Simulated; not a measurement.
Input for the program: R-B3LYP/def2-TZVPPD on H4O2 (a complex), monomers drawn apart or pushed together. Files ending in .json are basis or fitting sets from the Basis Set Exchange.

Input:
```yaml
crystal:
  periodic: [false, false, false]
  atoms:
    - {symbol: O, position_ang: [-0.09233564, 0.24595125, 0.60454593]}
    - {symbol: H, position_ang: [0.77791662, 0.27314134, 0.19175156]}
    - {symbol: H, position_ang: [-0.55068712, -0.49808502, 0.19858741]}
    - {symbol: O, position_ang: [0.24901658, -0.33352176, 3.22305436]}
    - {symbol: H, position_ang: [0.08882146, -0.05746699, 2.30636432]}
    - {symbol: H, position_ang: [-0.14664945, 0.35194932, 3.76922372]}
basis:
  gaussian:
    orbitals: def2-TZVPPD.json
hamiltonian:
  xc: {name: B3LYP}
scf: {lower_state_search: off}
```

Program output:

```
WARN dft: RAYON_NUM_THREADS=2 ignored (pool sized by the plan → 2); use --threads N
Functional definition: B3LYP
these checks for a lower state are left out or cut short: stability, starts, cluster_reference, orbital_swaps, neighbouring_geometries, increment
integrals: 0.03 GiB planned
604 factors; their error is unknown
mean field: 0.42 GiB planned
mean field evaluation 1: about -4153.1437 eV, gradient 7.5e1 eV
mean field evaluation 2: about -4133.2252 eV, gradient 1.3e2 eV
mean field evaluation 4: about -4161.7848 eV, gradient 5.9e0 eV
mean field evaluation 8: about -4161.8355 eV, gradient 7.0e-3 eV
mean field evaluation 16: about -4161.8420 eV, gradient 8.6e-6 eV
mean field -4161.84200293 eV, -152.9448726099 hartree, gradient 8.6e-6 eV, S^2 0.000000; 0 other end points of the search recorded, 0 dependent functions left out
reference -4161.84225225 eV, -152.9448817722 hartree; 10, 10 occupied and 138, 138 virtual orbitals, 604 factors
Total energy: -4161.84225225 eV, -152.9448817722 hartree
Checks for a lower state left out: stability, starts, cluster_reference, orbital_swaps, neighbouring_geometries, increment
```

The calculation finished and met its thresholds.

Cost: about 0.7 core-seconds (a rough figure).
